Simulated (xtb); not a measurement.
xtb input (GFN2-xTB):

```bash
xtb mol.xyz --gfn 2 --ohess tight --chrg -1 --uhf 0
```
mol.xyz:
```
4

O     -0.95026500    -0.13246490    -0.03348555
C      0.11404558     0.75907526     0.01016359
O      1.31521965     0.39339072     0.00938571
H     -0.54800350    -1.06071953     0.03471017
```

End of the output:

```
    mode    ω/cm⁻¹     T·S(HO)/kcal·mol⁻¹    T·S(FR)/kcal·mol⁻¹   T·S(vib)
   ------------------------------------------------------------------------
   ------------------------------------------------------------------------

   temp. (K)  partition function   enthalpy   heat capacity  entropy
                                   cal/mol     cal/K/mol   cal/K/mol   J/K/mol
 298.15  VIB   1.21                  331.422      3.508      1.486
         ROT  0.882E+04              888.752      2.981     21.034
Note: The following floating-point exceptions are signalling: IEEE_DENORMAL
normal termination of xtb
         INT  0.106E+05             1220.174      6.489     22.520
         TR   0.292E+27             1481.254      4.968     37.322
         TOT                        2701.4280    11.4570    59.8425   250.3809

       T/K    H(0)-H(T)+PV         H(T)/Eh          T*S/Eh         G(T)/Eh
   ------------------------------------------------------------------------
    298.15    0.430500E-02    0.219910E-01    0.284331E-01   -0.644212E-02
   ------------------------------------------------------------------------

         :::::::::::::::::::::::::::::::::::::::::::::::::::::
         ::                  THERMODYNAMIC                  ::
         :::::::::::::::::::::::::::::::::::::::::::::::::::::
         :: total free energy         -10.903108552745 Eh   ::
         ::.................................................::
         :: total energy              -10.896666433937 Eh   ::
         :: zero point energy           0.017685965931 Eh   ::
         :: G(RRHO) w/o ZPVE           -0.024128084738 Eh   ::
         :: G(RRHO) contrib.           -0.006442118808 Eh   ::
         :::::::::::::::::::::::::::::::::::::::::::::::::::::

optimized geometry written to: xtbopt.xyz

           -------------------------------------------------
          | TOTAL ENERGY              -10.896666433937 Eh   |
          | TOTAL ENTHALPY            -10.874675468425 Eh   |
          | TOTAL FREE ENERGY         -10.903108552745 Eh   |
          | GRADIENT NORM               0.000070981133 Eh/α |
          | HOMO-LUMO GAP               3.328775596367 eV   |
           -------------------------------------------------

------------------------------------------------------------------------
------------------------------------------------------------------------
 total:
 SCF:
 ANC optimizer:
 analytical hessian:
```
